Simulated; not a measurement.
How far each method lies from UCCSDT(Q) for N–CH$_{2}$⁺, triplet

Geometry: that of the N–CH2, quartet, kept fixed.

```yaml
atoms:
  - { symbol: N, position_ang: [-0.0315, 0.0000, 0.7755] }
  - { symbol: C, position_ang: [0.0708, 0.0000, -0.7036] }
  - { symbol: H, position_ang: [-0.2030, -0.9302, -1.1965] }
  - { symbol: H, position_ang: [-0.2030, 0.9302, -1.1966] }
```

Basis cc-pVTZ. Correlated methods freeze the noble-gas cores, which leaves 10 electrons in 86 orbitals. R marks a restricted (for open shells ROHF) determinant, U an unrestricted one. Active spaces: valence = (10e, 10o) chosen from the atoms' valence shells.

Full CI isn't at hand for all of this; UCCSDT(Q) serves as the reference, and is uncertain by the last step of the cluster series or more. The frozen core follows each run's orbitals, which can shift R against U totals by a few meV.

The UHF ⟨S²⟩ is 2.015 and the T1 diagnostic (RCCSD) is 0.0399. The largest doubles amplitude (RCCSD) is 0.044. The T1 diagnostic (UCCSD) is 0.0389.

Task: From what is known of these methods and the diagnostics, rank them by the size of their error in total energy against UCCSDT(Q) in cc-pVTZ, smallest first (an estimate: the text doesn't fix the numbers).
A. RMP2
B. RHF
C. CASSCF (valence space)
D. UCCSD(T)
E. RCCSD

Result: D (5.5 kJ/mol), E (35.1 kJ/mol), A (125.6 kJ/mol), C (537.1 kJ/mol), B (813.7 kJ/mol).

All errors are against UCCSDT(Q) in cc-pVTZ. Within each family the higher level lies nearer, as is usual though not guaranteed.

Natural occupations of CASSCF (valence space) about the gap: 1.985 1.977 1.976 1.942 1.002 0.986 0.064 0.031 0.020 0.018; effectively unpaired electrons, Σ n²(2−n)², 2.04.

Timing: 79 timed runs behind this (inputs of 4 atoms) took 0.28 to 17 s of wall time each (median 2.5 s), on 1 to 2 threads of AMD EPYC 7R13, plus one NVIDIA H100 GPU for 74 of the runs. Among them: CCSD(T)/cc-pVTZ (10 runs), 1.6 to 14 s each on one NVIDIA H100 GPU, with 2 threads; CCSDT(Q)/cc-pVTZ (10 runs), 9 to 17 s each on one NVIDIA H100 GPU, with 2 threads. The times give a sense of scale, and aren't a controlled comparison. The hosts and some GPUs were shared, so the times are rough. The program was a development build.
